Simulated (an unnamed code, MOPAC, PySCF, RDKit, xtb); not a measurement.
Pair of molecules: HF (SMILES F) (first 2 atoms) with HF (SMILES F); geometry from B3LYP-D3(BJ)/def2-TZVP, rigid monomers moved along the line of their centres of mass till F1···H4 is 2.07 Å.
(charge 0, multiplicity 1):
```xyz
4

F     -0.00194    -0.04565     0.24124
H     -0.53058    -0.70195    -0.14685
F     -0.15284    -0.36095     3.20684
H     -0.00768    -0.13914     2.31348
```

| level | interaction energy (kcal/mol) | minus CCSD(T)/CBS(aug-cc-pVTZ, aug-cc-pVQZ) | cost |
|---|---|---|---|
| UFF | 5.07 | 9.25 | - |
| GFN-FF | -4.55 | -0.37 | - |
| AM1 | -2.92 | 1.25 | - |
| GFN1-xTB | -3.63 | 0.55 | - |
| GFN2-xTB | -4.27 | -0.10 | - |
| HF/aug-cc-pVQZ | -3.72 | 0.46 | - |
| r2SCAN-D4/def2-TZVPPD | -4.42 | -0.24 | ×2 |
| B3LYP/6-31G* | -4.76 | -0.58 | - |
| B3LYP/def2-TZVPPD | -3.92 | 0.25 | ×1 |
| B3LYP-D4/def2-TZVPPD | -4.19 | -0.01 | ×1 |
| M06-2X/6-31G* (no counterpoise) | -6.68 | -2.51 | - |
| MP2/aug-cc-pVDZ | -3.84 | 0.34 | - |
| MP2/aug-cc-pVTZ | -3.94 | 0.24 | - |
| MP2/CBS(aug-cc-pVTZ, aug-cc-pVQZ) | -4.09 | 0.09 | - |
| SCS-MP2/aug-cc-pVDZ | -3.66 | 0.52 | - |
| SCS-MP2/aug-cc-pVTZ | -3.73 | 0.45 | - |
| SCS-MP2/aug-cc-pVQZ | -3.83 | 0.35 | - |
| CCSD(T)/aug-cc-pVTZ | -4.01 | 0.17 | ×20 |
| CCSD(T)/aug-cc-pVQZ | -4.12 | 0.06 | ×100* |
| CCSD(T)/CBS(aug-cc-pVTZ, aug-cc-pVQZ) | -4.18 | 0.00 | ×100* |

 The comparison column counts from a level with limits of its own.

The rows run from -6.68 (M06-2X/6-31G* (no counterpoise)) to 5.07 kcal/mol (UFF). From aug-cc-pVTZ to aug-cc-pVQZ CCSD(T) changes by -0.11. The dispersion term adds -0.27 in B3LYP-D4.

Counterpoise-corrected where a basis set is named; no monomer relaxation. Rows marked so take none. RDKit's UFF carries no charges.

Cores are frozen in the correlated methods. CBS(a, b) extrapolates the correlation energy as X⁻³ and adds the Hartree–Fock energy of set b. Rows in 6-31G* carry no dispersion term and start afresh at each structure (6-31G* with six Cartesian d functions). The state reached by AM1 isn't checked.

Run with the unnamed code (Gaussian basis) for Hartree–Fock, density functionals and correlated methods; MOPAC for AM1 (differences of heats of formation); PySCF for 6-31G* rows, the dispersion terms; RDKit for the force fields; xtb for the GFN methods. Values without a source in brackets are computed.

Costs are rough ratios of core time to PBE/def2-TZVPPD (about 0.9 s over the structures, on one shared machine); a dash marks a level with no comparable run of its own. A star marks coupled-cluster runs past 200 virtual orbitals, where the program's memory plan changes under this machine's limit, so their costs aren't comparable with smaller runs.

The unnamed code is a quantum-chemistry and plane-wave program.
